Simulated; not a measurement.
Computed with an electronic-structure code on PBE0-D4/def2-TZVP structures; ΔE is electronic, products minus reactants. CBS: MP2 limit from def2 TZ/QZ plus the TZ coupled-cluster correction, frozen cores. DFT in def2-TZVPP. Each species was taken in one conformer, which may not be the lowest.

Reaction (isomerisation): `O=CCOCO` → `COCOC=O`

```
       level  ΔE (kJ/mol)
     ωB97X-V        -44.0
HF/CBS(def2)        -46.4
```

(1) What does CCSD(T)/CBS give? (An estimate is asked.)

Largest T1 diagnostic among the species: 0.014.

## Answers

(1) The calculation gave: -38.3 kJ/mol. The listed levels differ from it by -5.7, -8.1 kJ/mol.

In def2-TZVPP, CCSD(T) changes the Hartree–Fock value by +5.7 kJ/mol (the triples alone add −1.5 kJ/mol) and MP2 changes it by +3.9 kJ/mol.

CCSD(T)/CBS has its own doubt, a few kJ/mol and more with outer-core shells, so smaller differences from it don't rank the levels.

Wall-clock times of runs on species here: CCSD(T)/def2-TZVPP single point (2 runs), 4.1 to 5.6 min each. They ran on 4 threads of Arm Neoverse V1 (where recorded). Some shared hosts; development build.
